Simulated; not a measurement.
System: cubic perovskite BaSnO₃. Method: PBE0 (plane waves, PAW).

The input as run:

Input:
```yaml
crystal:
  lattice:
    - [4.0855066611, 0.0, 0.0]
    - [0.0, 4.0855066611, 0.0]
    - [0.0, 0.0, 4.0855066611]
  atoms:
    - { symbol: Ba, position: [0.0, 0.0, 0.0] }
    - { symbol: Sn, position: [0.5, 0.5, 0.5] }
    - { symbol: O, position: [0.5, 0.0, 0.5] }
    - { symbol: O, position: [0.0, 0.5, 0.5] }
    - { symbol: O, position: [0.5, 0.5, 0.0] }
basis:
  ecutwfc: 460
  ecutrho_ratio: 4
  xc_grid: 2
kpoints:
  mp_grid: { grid: [6, 6, 6] }
hamiltonian:
  xc: pbe0
  dispersion: none
  pseudopotentials: { kind: paw }
scf:
  occupations: { method: fermi_dirac, width: 0.01 }
  convergence: { dr2_threshold: 0.0000000005 }
output:
  forces: true
  stress: true
  eigenvalues: true
```

From the output:

```
WARN output.stress: scf.exx.energy_threshold = 1e-6 eV is looser than the 5e-8 eV advised for a stress under a hybrid functional (1e-8 eV for each atom of the …
Crystal: 5 atoms, lattice volume = 68.193 Å³
Basis set: ecut = 460 eV, 1551 PW (Γ), exchange–correlation on 60×60×60 points (8 copies of the dense FFT grid, shifted against one another)
Bands: 26, of which v1, the nominal top of the filled ones, is band 21 counted from 1 (20 counted from 0)
Symmetry: 48 space group operations
Space group: Pm-3m (ITA 221), of the structure as read, at distance tolerance 4.1e-5 Å
k-points: 20 of 216
Functional: x = pbe(κ = 0.804, μ = 0.2195149727645171), c = pbe(β = 0.06672455060314922), warm-up for x = 0.75 pbe(κ = 0.804, μ = 0.2195149727645171) + 0.25 exact, c = pbe(β = 0.06672455060314922)
SCF iter   1: F=—  HF=-13679.367289 eV  |F-HF|=—  |Δ(HF+E_count)|=         —  Δρ=1.47e-3  dr2=8.75e-4
SCF iter   2: F=-13679.369410 eV  HF=-13679.369270 eV  |F-HF|=1.40e-4  |Δ(HF+E_count)|=   1.98e-3  Δρ=5.84e-4  dr2=5.95e-5
Crystal: 5 atoms, lattice volume = 68.193 Å³
Initial density: handed on by an earlier stage of this run
Functional: x = 0.75 pbe(κ = 0.804, μ = 0.2195149727645171) + 0.25 exact, c = pbe(β = 0.06672455060314922)
  ...
Crystal: 5 atoms, lattice volume = 68.193 Å³
SCF iter   4: F=—  HF=-13686.482011 eV  |F-HF|=—  |Δ(HF+E_count)|=   2.06e-7  Δρ=5.71e-6  dr2=1.41e-8
SCF iter   5: F=-13686.482011 eV  HF=-13686.482011 eV  |F-HF|=9.09e-12  |Δ(HF+E_count)|=   4.17e-9  Δρ=2.20e-7  dr2=2.29e-10
SCF 3 converged in 5 iterations: F = -13686.482011 eV  dr2 = 2.29e-10
Free energy (F): -13686.482010 eV
Internal energy: -13686.482010 eV  (E = F + TS)
E sigma→0 (E₀):  -13686.482010 eV
Fermi energy:    10.850441 eV
--- Forces (eV/Å), atoms counted from 1 ---
  atom   1  Ba    -0.00000000    -0.00000000    -0.00000000
  atom   2  Sn     0.00000000    -0.00000000     0.00000000
  atom   3  O      0.00000000    -0.00000000     0.00000000
  atom   4  O      0.00000000     0.00000000     0.00000000
  atom   5  O      0.00000000    -0.00000000    -0.00000000
--- Stress (GPa, compression-positive) ---
        4.409779      -0.000000       0.000000
       -0.000000       4.409779       0.000000
        0.000000       0.000000       4.409779
  P = ⅓ Tr σ = 4.4098 GPa (44.098 kbar)
```

The cell is one volume of an energy–volume scan, off the minimum.

The PAW data were made under PBE.

Note: this is a single point with the atoms held at their ideal cubic sites. Zero forces there follow from symmetry and don't rule out a distorted structure of lower energy.

The result took around 6 core-minutes (rough).
